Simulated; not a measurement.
Program: an electronic-structure code.

Input file:

```yaml
crystal:
  periodic: [false, false, false]
  atoms:
    - { symbol: "N", position_ang: [0.358696, -1.211741, -0.46092] }
    - { symbol: C, position_ang: [0.607637, -0.051052, 0.370504] }
    - { symbol: C, position_ang: [-0.521276, 0.943773, 0.124776] }
    - { symbol: O, position_ang: [-1.711487, 0.329806, 0.058482] }
    - { symbol: F, position_ang: [-0.262487, 1.61838, -1.037322] }
    - { symbol: F, position_ang: [-0.543, 1.877645, 1.091496] }
    - { symbol: H, position_ang: [0.672362, -1.056619, -1.416831] }
    - { symbol: H, position_ang: [0.826625, -2.042913, -0.112852] }
    - { symbol: H, position_ang: [0.549503, -0.343879, 1.428936] }
    - { symbol: H, position_ang: [1.574448, 0.458186, 0.209811] }
    - { symbol: H, position_ang: [-1.485422, -0.578585, -0.23558] }
basis:
  gaussian: { orbitals: def2-SVP }
hamiltonian:
  xc: pbe0
neb:
  order_check: false
  images: 0
  f_tol: 0.03
  max_iterations: 8
  final_atoms:
    - { symbol: "N", position_ang: [0.81967215, -1.18797454, -0.43710439] }
    - { symbol: C, position_ang: [0.71072255, -0.03235889, 0.41066552] }
    - { symbol: C, position_ang: [-0.49200314, 0.8591371, 0.13345665] }
    - { symbol: O, position_ang: [-1.69145652, 0.22858671, 0.20582945] }
    - { symbol: F, position_ang: [-0.33845748, 1.40754865, -1.10963538] }
    - { symbol: F, position_ang: [-0.52687408, 1.87633544, 1.00354595] }
    - { symbol: H, position_ang: [0.79149962, -0.95391253, -1.42559391] }
    - { symbol: H, position_ang: [0.14775207, -1.92064109, -0.23048803] }
    - { symbol: H, position_ang: [0.65337754, -0.34465104, 1.46438082] }
    - { symbol: H, position_ang: [1.60907188, 0.59789112, 0.31068684] }
    - { symbol: H, position_ang: [-1.6177056, -0.58695995, -0.30524351] }
  initial_path:
    images:
      - { positions_ang: [[0.358696, -1.211741, -0.46092], [0.607637, -0.051052, 0.370504], [-0.521276, 0.943773, 0.124776], [-1.711487, 0.329806, 0.058482], [-0.262487, 1.61838, -1.037322], [-0.543, 1.877645, 1.091496], [0.672362, -1.056619, -1.416831], [0.826625, -2.042913, -0.112852], [0.549503, -0.343879, 1.428936], [1.574448, 0.458186, 0.209811], [-1.485422, -0.578585, -0.23558]] }
      - { positions_ang: [[0.43734453, -1.22522478, -0.47313118], [0.61023692, -0.05627711, 0.38032202], [-0.52266559, 0.94706629, 0.12110974], [-1.70690265, 0.33776692, 0.07400153], [-0.27387009, 1.59239529, -1.0550746], [-0.53192609, 1.89788597, 1.07988401], [0.56414662, -1.04511539, -1.41812401], [0.89349827, -2.04044489, -0.10676797], [0.53635516, -0.36858031, 1.43917133], [1.57983268, 0.45131768, 0.25381102], [-1.52045077, -0.54778868, -0.27470189]] }
      - { positions_ang: [[0.51599307, -1.23870857, -0.48534236], [0.61283685, -0.06150222, 0.39014005], [-0.52405519, 0.95035959, 0.11744348], [-1.70231829, 0.34572784, 0.08952105], [-0.28525319, 1.56641059, -1.07282719], [-0.52085218, 1.91812695, 1.06827201], [0.45593124, -1.03361177, -1.41941702], [0.96037155, -2.03797678, -0.10068395], [0.52320733, -0.39328162, 1.44940667], [1.58521736, 0.44444935, 0.29781103], [-1.55547954, -0.51699236, -0.31382378]] }
      - { positions_ang: [[0.5946416, -1.25219235, -0.49755354], [0.61543677, -0.06672733, 0.39995807], [-0.52544478, 0.95365288, 0.11377722], [-1.69773394, 0.35368876, 0.10504058], [-0.29663628, 1.54042588, -1.09057979], [-0.50977826, 1.93836792, 1.05666002], [0.34771586, -1.02210816, -1.42071003], [1.02724482, -2.03550867, -0.09459992], [0.51005949, -0.41798293, 1.459642], [1.59060204, 0.43758103, 0.34181105], [-1.59050831, -0.48619604, -0.35294566]] }
      - { positions_ang: [[0.67329013, -1.26567613, -0.50976472], [0.6180367, -0.07195244, 0.4097761], [-0.52683438, 0.95694617, 0.11011097], [-1.69314959, 0.36164968, 0.12056011], [-0.30801938, 1.51444118, -1.10833239], [-0.49870435, 1.95860889, 1.04504802], [0.23950047, -1.01060454, -1.42200304], [1.0941181, -2.03304056, -0.08851589], [0.49691166, -0.44268424, 1.46987734], [1.59598672, 0.4307127, 0.38581106], [-1.62553708, -0.45539972, -0.39206755]] }
      - { positions_ang: [[0.70988564, -1.24625073, -0.49159964], [0.64120816, -0.06205406, 0.40999845], [-0.51812657, 0.9324939, 0.11594739], [-1.69272632, 0.32838394, 0.14187744], [-0.3156289, 1.48771804, -1.10865814], [-0.50574678, 1.93804053, 1.0346725], [0.37750026, -0.99643154, -1.42290076], [0.85752659, -2.00494069, -0.12400893], [0.53602813, -0.41817594, 1.46850321], [1.59925801, 0.47250731, 0.36703001], [-1.62357921, -0.48828977, -0.37036154]] }
      - { positions_ang: [[0.74648114, -1.22682533, -0.47343455], [0.66437962, -0.05215567, 0.41022081], [-0.50941876, 0.90804164, 0.12178381], [-1.69230305, 0.2951182, 0.16319478], [-0.32323843, 1.46099491, -1.10898388], [-0.51278921, 1.91747217, 1.02429699], [0.51550005, -0.98225853, -1.42379848], [0.62093509, -1.97684082, -0.15950196], [0.5751446, -0.39366764, 1.46712908], [1.6025293, 0.51430191, 0.34824895], [-1.62162134, -0.52117983, -0.34865553]] }
      - { positions_ang: [[0.78307664, -1.20739993, -0.45526947], [0.68755109, -0.04225728, 0.41044316], [-0.50071095, 0.88358937, 0.12762023], [-1.69187978, 0.26185245, 0.18451212], [-0.33084795, 1.43427178, -1.10930963], [-0.51983165, 1.89690381, 1.01392147], [0.65349984, -0.96808553, -1.4246962], [0.38434358, -1.94874095, -0.194995], [0.61426107, -0.36915934, 1.46575495], [1.60580059, 0.55609652, 0.32946789], [-1.61966347, -0.55406989, -0.32694952]] }
      - { positions_ang: [[0.81967215, -1.18797454, -0.43710439], [0.71072255, -0.03235889, 0.41066552], [-0.49200314, 0.8591371, 0.13345665], [-1.69145652, 0.22858671, 0.20582945], [-0.33845748, 1.40754865, -1.10963538], [-0.52687408, 1.87633544, 1.00354595], [0.79149962, -0.95391253, -1.42559391], [0.14775207, -1.92064109, -0.23048803], [0.65337754, -0.34465104, 1.46438082], [1.60907188, 0.59789112, 0.31068684], [-1.6177056, -0.58695995, -0.30524351]] }
```

Launched with:

```bash
$ dft run input.yaml --threads 2 --pin off --max-ram 3072MiB --backend cpu --events-out ev --progress --plain --runs-dir out
```

**Question.** What does the program answer?

**Answer.** The program refused the input.

```
Error: 2 input errors — fix all and re-run
  1. invalid value for `neb.images`: must be ≥ 1; got 0
  2. invalid value for `neb.initial_path`: its number of entries is 9 where neb.images is 0 — a listed band holds both endpoints and every movable image in path order, neb.images + 2 = 2 entries, and is never re-spaced: set neb.images to 7, or list 2 entries
```

Time and hardware: the PBE0/def2-SVP path search behind this (11 atoms in its input) lasted 0.03 s of wall time on 2 threads of Arm Neoverse V1. The host was shared, so the time is rough. The program was a development build.
